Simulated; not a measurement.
Input (PBE0/def2-SVP):

Input:
```yaml
crystal:
  periodic: [false, false, false]
  atoms:
    - {symbol: O, position_ang: [0.09449043, 1.42451755, -0.06059503]}
    - {symbol: C, position_ang: [0.00851630, 0.10794514, 0.29999916]}
    - {symbol: H, position_ang: [0.01843893, 0.18276159, 1.41082792]}
    - {symbol: C, position_ang: [-1.32105273, -0.53455223, -0.10920181]}
    - {symbol: C, position_ang: [1.23758972, -0.70475548, -0.12059372]}
    - {symbol: H, position_ang: [-1.37542931, -0.60841548, -1.19698145]}
    - {symbol: H, position_ang: [1.27205819, -0.78452879, -1.20876892]}
    - {symbol: H, position_ang: [-2.15753038, 0.07068713, 0.23842102]}
    - {symbol: H, position_ang: [2.14991182, -0.21584789, 0.21924289]}
    - {symbol: H, position_ang: [-1.41178349, -1.53950514, 0.30620848]}
    - {symbol: H, position_ang: [1.19809106, -1.71311639, 0.29458848]}
basis:
  gaussian:
    orbitals: def2-SVP
hamiltonian:
  xc: {name: PBE0}
magnetization: {spin_polarized: true, initial_magnetization: 1}
```

Output:

```
Functional definition: PBE0
integrals: 0.03 GiB planned
1023 factors; their error is unknown
mean field: 0.37 GiB planned
mean field evaluation 1: about -5254.7599 eV, gradient 3.4e1 eV
mean field evaluation 2: about -5254.7892 eV, gradient 3.4e1 eV
mean field evaluation 4: about -5260.4126 eV, gradient 7.3e-1 eV
mean field evaluation 8: about -5260.4123 eV, gradient 4.8e-2 eV
mean field evaluation 16: about -5260.4022 eV, gradient 2.7e-4 eV
mean field -5260.40215545 eV, -193.3162135841 hartree, gradient 1.3e-5 eV, S^2 0.753488; 1 other end points of the search recorded, 0 dependent functions left out
reference -5260.40217812 eV, -193.3162144174 hartree; 17, 16 occupied and 74, 75 virtual orbitals, 1023 factors
Total energy: -5260.40217812 eV, -193.3162144174 hartree
```

It need not be the lowest isomer of its formula.
